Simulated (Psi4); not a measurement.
# SiH2O2 (SMILES O[Si]O): PBE/def2-SVP (Coulomb fitting set, sweep point 1)

Aim: the vertical electron affinity of SiH2O2 at PBE/def2-SVP (Coulomb fitting set, sweep point 1), from 2 runs. The job is set up through a Python script.

Program for the calculation: Psi4 1.11.

### 1 The structure to begin with

SiH2O2 has 5 atoms, charge 0, and is taken as a singlet. SMILES: `O[Si]O`. Geometry: relaxed at PBE0-D4/def2-TZVP. This is one conformer, not always the lowest.

Bond lengths: O1–Si2 1.642 Å, Si2–O3 1.663 Å, O1–H4 0.964 Å, O3–H5 0.960 Å. Angles: O1–Si2–O3 99.4°, Si2–O1–H4 117.5°, Si2–O3–H5 116.1°.

### 2 The energy at PBE/def2-SVP (Coulomb fitting set, sweep point 1)

job.py

```python
import psi4

psi4.set_memory('1600 MB')
psi4.set_num_threads(1)
psi4.core.set_output_file('run.log', False)

geom = psi4.geometry("""
O     -1.443200    -0.105600    -0.275000
Si    -0.212000    -0.791300     0.567700
O      1.036000     0.187500     0.068600
H     -1.231900     0.648900    -0.836100
H      1.901100    -0.013100     0.433400
units angstrom
symmetry c1
""")

psi4.set_options(dict(puream=True, scf_type='df', dft_radial_points=99, dft_spherical_points=590, df_basis_scf='def2-universal-jfit'))

result, w = psi4.energy('pbe/def2-SVP', return_wfn=True)
print('E =', round(result, 9))
```

Launch:

```
$ python job.py
```

run.log:

```text
[...]
  Running in c1 symmetry.
[...]
  Nuclear repulsion =  103.646253627355790
[...]
  Multiplicity = 1
[...]
  Nalpha       = 16
  Nbeta        = 16
[...]
    Number of basis functions: 56
[...]
   @DF-RKS iter   1:  -440.32040093946875   -8.48713e-02   1.73489e-02 DIIS/ADIIS
[...]
   @DF-RKS iter   9:  -440.68077753691165   -2.16810e-08   5.83571e-07 DIIS
[...]
    Orbital Energies [Eh]
    ---------------------
    Doubly Occupied:
       1A    -65.420572     2A    -18.766143     3A    -18.760594
       4A     -5.070495     5A     -3.487450     6A     -3.485964
       7A     -3.481412     8A     -0.919036     9A     -0.892337
      10A     -0.508831    11A     -0.467353    12A     -0.344009
      13A     -0.320420    14A     -0.306003    15A     -0.277505
      16A     -0.210499
[...]
  @DF-RKS Final Energy:  -440.68077753691165
   => Energetics <=
    Nuclear Repulsion Energy =            103.6462536273557902
    One-Electron Energy =                -815.8032580672529548
    Two-Electron Energy =                 310.0354295025324518
    DFT Exchange-Correlation Energy =     -38.5592025995469427
    Empirical Dispersion Energy =           0.0000000000000000
    VV10 Nonlocal Energy =                  0.0000000000000000
    Total Energy =                       -440.6807775369116484
[...]
 Multipole Moments:
 ------------------------------------------------------------------------------------
     Multipole            Electronic (a.u.)      Nuclear  (a.u.)        Total (a.u.)
 ------------------------------------------------------------------------------------
 L = 1.  Multiply by 2.5417464519 to convert [e a0] to [Debye]
 Dipole X            :         -0.2954670            0.9827718            0.6873048
 Dipole Y            :         -0.8277451            1.2000747            0.3723297
 Dipole Z            :          0.6001303           -0.7406014           -0.1404712
 Magnitude           :                                                    0.7941973
[...]
```

Standard output:

```text
E = -440.680777537
```

Run time: 14 s. Hardware: 1 thread of Intel Xeon at 2.50GHz (Skylake/Cascade Lake), shared host; peak memory 0.6 GiB.

### 3 The doublet anion, same level

job.py

```python
import psi4

psi4.set_memory('1600 MB')
psi4.set_num_threads(1)
psi4.set_output_file('output.dat', False)

m = psi4.geometry("""
-1 2
O     -1.443200    -0.105600    -0.275000
Si    -0.212000    -0.791300     0.567700
O      1.036000     0.187500     0.068600
H     -1.231900     0.648900    -0.836100
H      1.901100    -0.013100     0.433400
symmetry c1
""")

options = {'basis': 'def2-SVP', 'reference': 'uks', 'puream': True, 'scf_type': 'df', 'dft_radial_points': 99, 'dft_spherical_points': 590, 'df_basis_scf': 'def2-universal-jfit', 'maxiter': 100}
psi4.set_options(options)

e_tot = psi4.energy('PBE', molecule=m)
print(f'total energy {e_tot:.8f} hartree = {e_tot * 27.211386:.5f} eV')
```

Launch:

```
$ python job.py
```

output.dat:

```text
[...]
  Running in c1 symmetry.
[...]
  Nuclear repulsion =  103.646253627355790
[...]
  Multiplicity = 2
[...]
  Nalpha       = 17
  Nbeta        = 16
[...]
    Number of basis functions: 56
[...]
   @DF-UKS iter   1:  -440.17155754954092    6.39721e-02   1.87460e-02 ADIIS/DIIS
[...]
   @DF-UKS iter  10:  -440.62459151013263   -7.69347e-09   5.82015e-07 DIIS
[...]
   @S^2 Observed:                7.535760882E-01
[...]
    Orbital Energies [Eh]
    ---------------------
    Alpha Occupied:
       1A    -65.135288     2A    -18.513422     3A    -18.506644
       4A     -4.785186     5A     -3.202032     6A     -3.199571
       7A     -3.198088     8A     -0.672486     9A     -0.647425
      10A     -0.263198    11A     -0.225144    12A     -0.101469
      13A     -0.075610    14A     -0.065665    15A     -0.032667
      16A      0.036334    17A      0.174053
    Alpha Virtual:
      18A      0.219447    19A      0.231577    20A      0.295583
      21A      0.323617    22A      0.411533    23A      0.601509
      24A      0.614287    25A      0.663875    26A      0.710998
[...]
  @DF-UKS Final Energy:  -440.62459151013263
   => Energetics <=
    Nuclear Repulsion Energy =            103.6462536273557902
    One-Electron Energy =                -824.0081999703328393
    Two-Electron Energy =                 318.5839848613139793
    DFT Exchange-Correlation Energy =     -38.8466300284695549
    Empirical Dispersion Energy =           0.0000000000000000
    VV10 Nonlocal Energy =                  0.0000000000000000
    Total Energy =                       -440.6245915101326318
[...]
 Multipole Moments:
 ------------------------------------------------------------------------------------
     Multipole            Electronic (a.u.)      Nuclear  (a.u.)        Total (a.u.)
 ------------------------------------------------------------------------------------
 L = 1.  Multiply by 2.5417464519 to convert [e a0] to [Debye]
 Dipole X            :         -0.3478979            0.9827718            0.6348739
 Dipole Y            :         -0.1504191            1.2000747            1.0496557
 Dipole Z            :          0.0404084           -0.7406014           -0.7001930
 Magnitude           :                                                    1.4124844
[...]
```

The script printed:

```text
total energy -440.62459151 hartree = -11990.00584 eV
```

Run time: 20 s. Hardware: 1 thread of Intel Xeon at 2.50GHz (Skylake/Cascade Lake), shared host; peak memory 0.61 GiB.

### 4 What came out

At PBE/def2-SVP (Coulomb fitting set, sweep point 1):

```
                                         quantity          value
                     singlet SiH2O2: total energy  -440.68078 Eh
                    singlet SiH2O2: dipole moment         2.02 D
                      singlet SiH2O2: HOMO energy       -5.73 eV
                      singlet SiH2O2: LUMO energy       -1.63 eV
                    singlet SiH2O2: HOMO–LUMO gap        4.10 eV
                      doublet anion: total energy  -440.62459 Eh
doublet anion: HOMO energy (highest over α and β)        4.74 eV
 doublet anion: LUMO energy (lowest over α and β)        5.97 eV
                              doublet anion: ⟨S²⟩          0.754
vertical electron affinity (to the doublet anion)      -1.529 eV
```

**Reading.** The anion lies 1.53 eV (148 kJ/mol) above the neutral: the electron isn't bound at this level, and such a value depends on the basis. Without diffuse functions anions come out too high. The HOMO (doublet anion) lies at positive energy, 4.74 eV, as semi-local functionals often give for anions; only total energies tell whether the electron is bound.
